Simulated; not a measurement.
**One elementary step**

Start structure (CH5NO2S, closed shell), relaxed at PBE0-D4/def2-TZVP:

```xyz
10
angstrom
H -0.6225 0.2073 0.1813
O 0.0353 0.5071 0.9297
C 1.2582 0.1470 0.6594
O 2.1093 0.5231 1.6062
S 1.7889 -0.6770 -0.6671
H -0.6710 -0.7229 -1.5160
N -1.4645 -0.3130 -1.0243
H 1.6044 0.9873 2.2891
H -2.1429 -1.0404 -0.8362
H -1.8951 0.3813 -1.6221
```

The step: CH₂O₂S ([OH][C]([OH])[S]) + NH₃ → CH₂O₂S ([O][C]([OH])[SH]) + NH₃; bonds formed: H1–N7, S5–H6; bonds broken: H1–O2, H6–N7. Program: an electronic-structure code. Basis: def2-TZVPP and def2-QZVPP. Cores are frozen in the correlated methods. Extrapolation: Hartree–Fock as exp(−7.88 √X), correlation as X^−2.97. Energies below are by CCSD(T) at an estimated basis limit (MP2 extrapolated from triple and quadruple zeta, plus CCSD(T) − MP2 in triple zeta).

Task: What are the electronic barrier and the energy of the step, from the start structure to the end structure? (Judge from chemistry; the value comes from the calculation.)

Result: By the calculation: Barrier 0.229 eV; step energy -0.026 eV (downhill); reverse barrier, their difference, 0.256 eV. Barrier and step energy count from the start structure, the reverse barrier from the end structure.

The saddle point: One imaginary mode of 260i cm⁻¹.
| pair | start (Å) | saddle (Å) | end (Å) |
| --- | --- | --- | --- |
| H1–N7 | 1.56 | 1.04 | 1.02 |
| S5–H6 | 2.60 | 1.74 | 1.38 |
| H1–O2 | 1.04 | 1.77 | 2.24 |
| H6–N7 | 1.02 | 1.21 | 1.88 |

Zero-point energy (harmonic, PBE0-D4): ZPE is 2.023 eV at the start and 1.938 eV at the saddle, so the barrier goes from 0.229 to 0.144 eV.

First-order rate constant out of the start structure at 498 K by transition-state theory, with harmonic vibrational free energies alone and no tunnelling: ΔA‡ = 0.217 eV, so k = (kB T/h) exp(−ΔA‡/kB T) ≈ 10^11 s⁻¹ (an order of magnitude at best: rotation, the number of equivalent paths and anharmonicity are left out).

T1 diagnostic: at most 0.016.

Labels in which every atom is bracketed show which atoms are joined, not bond orders.

For scale, one of the runs: CCSD(T)/def2-TZVPP, 236 basis functions, launched by `dft run in.yaml --threads 4 --pin off --events-out ev --progress --plain --max-ram 9574MiB`. Hardware: 4 CPU threads of an Arm Neoverse V2, shared host. Wall time 110 s; peak host memory 4.6 GiB.
